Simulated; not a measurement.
## bcc Fe

The numbers are results of PBE (plane waves, PAW), not measurements.

Run with plane-wave cutoff 500 eV, 18×18×1 k mesh (along the axes of the cell as run), Fermi–Dirac smearing 0.1 eV, scalar-relativistic PAW data made under PBE.

Cell: relaxed at this level.

```
Item                                 Result
--------------------------------  ---------
surface energy of the (111) face  2.78 J/m²
work function of the (111) face     3.95 eV
```

The slab of 18 atoms is relaxed and unreconstructed.

Computing time: around 60 core-minutes (rough).

The program is a first-principles code.
